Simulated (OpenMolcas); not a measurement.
# BNH3 (SMILES [BH]N) at 3 levels

Wanted: a comparison of 3 runs (UHF/STO-3G, UPBE/STO-3G, ROMP2/STO-3G) of BNH3. 

The results are computed with OpenMolcas 26.06.

## Step 1: The system as given

BNH3 has 5 atoms, charge 0, and is taken as a doublet. As SMILES, `[BH]N`. One bond was lengthened or shortened from a relaxed shape.

Bond lengths: B1–N2 1.715 Å, B1–H3 1.172 Å, N2–H4 1.016 Å, N2–H5 1.009 Å. Angles: B1–N2–H4 124.6°, B1–N2–H5 124.7°, N2–B1–H3 121.6°, H4–N2–H5 110.8°.

## Step 2: The energy at UHF/STO-3G (run 1)

run.inp reads:

```
* BH3N Hartree-Fock

&GATEWAY
  BasLib=$CurrDir
  Coord
  5
  bohr
  B      1.74691574    -0.99759020     1.37499307
  N     -0.31881569     0.76235331    -0.39801412
  H      1.42745754    -3.16193133     1.72232474
  H     -1.90233060     0.06816242    -1.23416123
  H     -0.12683842     2.62494297    -0.75585266
  Basis=STO-3G
  Group=NoSym

&SEWARD

&SCF
  UHF
  Spin=2
  Thresholds=1e-10 1e-07 1e-07 1e-05
  PrOrbitals=1 1
```

The basis set STO-3G is read from a file made from the Basis Set Exchange's data (not shown).

On the command line:

```bash
$ export MOLCAS_MEM=1860
$ pymolcas run.inp > run.log
```

Standard output:

```text
--- Start Module: gateway ---
[...]
--- Stop Module: gateway /rc=_RC_ALL_IS_WELL_ ---
--- Start Module: seward ---
[...]
      Basis functions           13
--- Stop Module: seward /rc=_RC_ALL_IS_WELL_ ---
[...]
--- Start Module: scf ---
[...]
       Convergence after  15 Iterations
[...]
::    Total SCF energy                                -79.7311828057
[...]
      Total spin, S                                     0.5032635660
[...]
      Total electronic charge=   15.000000
      Total            charge=   -0.000000
[...]
      Dipole Moment (debye):
      Origin of the operator (angstrom)=    0.2673   -0.0147    0.1754
                   X= -1.9013E-02               Y=  2.5739E-01               Z= -8.0584E-02           Total=  2.7038E-01
      Quadrupole Moment (debye*angstrom):
[...]
--- Stop Module: scf /rc=_RC_ALL_IS_WELL_ ---
[...]
```

Wall time 4.2 s (1 thread of AMD EPYC 7R43 (Zen 3), shared host); peak memory 0.37 GiB.

## Step 3: The energy at UPBE/STO-3G (run 2)

run.input reads:

```
&GATEWAY
  BASLIB=$CurrDir
  COORD
  5
  bohr
  B      1.74691574    -0.99759020     1.37499307
  N     -0.31881569     0.76235331    -0.39801412
  H      1.42745754    -3.16193133     1.72232474
  H     -1.90233060     0.06816242    -1.23416123
  H     -0.12683842     2.62494297    -0.75585266
  BASIS=STO-3G
  GROUP=NoSym

&SEWARD
  GRIDINPUT
  Grid=UltraFine
  End of Grid

&SCF
  UHF
  SPIN=2
  KSDFT=PBE
  THRESHOLDS=1e-10 1e-07 1e-07 1e-05
  PRORBITALS=1 1
```

The basis set STO-3G is read from a file made from the Basis Set Exchange's data (not shown).

On the command line:

```bash
$ export MOLCAS_MEM=1860
$ pymolcas run.input > run.log
```

Standard output:

```text
--- Start Module: gateway ---
[...]
--- Stop Module: gateway /rc=_RC_ALL_IS_WELL_ ---
--- Start Module: seward ---
[...]
      Basis functions           13
--- Stop Module: seward /rc=_RC_ALL_IS_WELL_ ---
[...]
--- Start Module: scf ---
[...]
       Convergence after  14 Iterations
[...]
::    Total KS-DFT energy                             -80.1149735308
[...]
      Total spin, S                                     0.5081442775
[...]
      Total electronic charge=   15.000000
      Total            charge=   -0.000000
[...]
      Dipole Moment (debye):
      Origin of the operator (angstrom)=    0.2673   -0.0147    0.1754
                   X= -8.3677E-01               Y=  8.4272E-01               Z= -7.5387E-01           Total=  1.4067E+00
      Quadrupole Moment (debye*angstrom):
[...]
--- Stop Module: scf /rc=_RC_ALL_IS_WELL_ ---
[...]
```

Wall time 13 s (1 thread of AMD EPYC 7R43 (Zen 3), shared host); peak memory 0.36 GiB.

## Step 4: A single-point energy at ROMP2/STO-3G (run 3)

run.input reads:

```
* BH3N ROMP2

&GATEWAY
 BASLIB = $CurrDir
 COORD
 5
 bohr
 B      1.74691574    -0.99759020     1.37499307
 N     -0.31881569     0.76235331    -0.39801412
 H      1.42745754    -3.16193133     1.72232474
 H     -1.90233060     0.06816242    -1.23416123
 H     -0.12683842     2.62494297    -0.75585266
 BASIS = STO-3G
 GROUP = NoSym

&SEWARD

&SCF
 UHF
 SPIN = 2
 THRESHOLDS = 1e-10 1e-07 1e-07 1e-05
 PRORBITALS = 1 1

&RASSCF
 FILEORB = $Project.UnaOrb
 SPIN = 2
 NACTEL = 1 0 0
 INACTIVE = 7
 RAS2 = 1
 OUTORBITALS = Canonical
 ORBLISTING = Nothing

&CASPT2
 IPEA = 0.0
 FROZEN = 2
```

The basis set STO-3G is read from a file made from the Basis Set Exchange's data (not shown).

On the command line:

```bash
$ export MOLCAS_MEM=1860
$ pymolcas run.input > run.log
```

Standard output:

```text
--- Start Module: gateway ---
[...]
--- Stop Module: gateway /rc=_RC_ALL_IS_WELL_ ---
[...]
      Basis functions           13
[...]
       Convergence after  15 Iterations
[...]
::    Total SCF energy                                -79.7311828057
[...]
      Total spin, S                                     0.5032635660
[...]
--- Start Module: rasscf ---
[...]
      Number of active orbitals                  1
[...]
      Spin quantum number                      0.5
[...]
      Active orbitals                            1
[...]
      Number of CSFs                             1
[...]
      Number of root(s) required                 1
[...]
      Convergence after  8 iterations
[...]
      printout of CI-coefficients larger than  0.05 for root  1
      energy=     -79.730494
      conf/sym  1     Coeff  Weight
             1  u   1.00000 1.00000
      Natural orbitals and occupation numbers for root  1
      sym 1:   1.000000
      ************************************************************************************************************************
      *                                                    Final results                                                     *
[...]
::    RASSCF root number  1 Total energy:    -79.73049445
[...]
      Total electronic charge=   15.000000
      Total            charge=   -0.000000
[...]
      Dipole Moment (debye):
      Origin of the operator (angstrom)=    0.2673   -0.0147    0.1754
                   X= -3.8795E-03               Y=  2.3088E-01               Z= -6.4131E-02           Total=  2.3965E-01
      Quadrupole Moment (debye*angstrom):
[...]
--- Stop Module: rasscf /rc=_RC_ALL_IS_WELL_ ---
[...]
--- Start Module: caspt2 ---
[...]
 ###    WARNING: User changed nr of frozen orbitals.                         ###
 ###############################################################################
[...]
      E2 (Variational):          -0.0791953487
      Total energy:             -79.8096897952
[...]
      Reference weight:           0.96383
[...]
::    CASPT2 Root  1     Total energy:    -79.80968980
[...]
--- Stop Module: caspt2 /rc=_RC_ALL_IS_WELL_ ---
[...]
```

It took 6.9 s on 1 thread of AMD EPYC 7R43 (Zen 3), shared host; peak memory 0.37 GiB.

## Step 5: All runs side by side

```
run         level  integration grid  frozen core orbitals  energy (Eh)  dipole moment (D)  HOMO energy (eV)  LUMO energy (eV)  wall time
  1    UHF/STO-3G                 –                     –   -79.731183               0.27             -7.84              6.98      4.2 s
  2   UPBE/STO-3G         UltraFine                     –   -80.114974               1.41             -1.93              1.30       13 s
  3  ROMP2/STO-3G                 –                     2   -79.809690                  –                 –                 –      6.9 s
```

## Step 6: Results

```
           quantity         value
run 3: total energy  -79.80969 Eh
```

In words: In runs 1, 2, 3 the basis is minimal, so the values are rough. All runs together took 24 s, the longest 13 s.
